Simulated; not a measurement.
Job for the program: R-CCSD(T)/def2-SVPD on H2S (SMILES S) with ghost functions, monomers drawn apart or pushed together.

Input:
```yaml
crystal:
  periodic: [false, false, false]
  atoms:
    - {symbol: S, position_ang: [0.26693065, 1.87326823, 0.68986305]}
    - {symbol: H, position_ang: [-1.06393121, 1.85931235, 0.86539823]}
    - {symbol: H, position_ang: [0.24615322, 0.72600221, -0.00715752]}
basis:
  gaussian:
    orbitals: def2-SVPD
    ghost_atoms:
      - {symbol: Ge, position_ang: [-0.23192891, -1.10135790, 3.95557770]}
      - {symbol: H, position_ang: [-1.00415157, 0.17493075, 4.31623947]}
      - {symbol: H, position_ang: [1.27065855, -0.80460503, 3.88214840]}
      - {symbol: H, position_ang: [-0.72355056, -1.63267105, 2.60037171]}
      - {symbol: H, position_ang: [-0.49149060, -2.17069415, 5.03153995]}
magnetization: {spin_polarized: false}
correlation: {method: ccsd_t, electrons: outside_noble_gas}
scf: {lower_state_search: off}
```

Problem. Give the final energy of this run.

Solution. -398.7568 hartree (reference determinant -398.5748, T1 diagnostic 0.010).
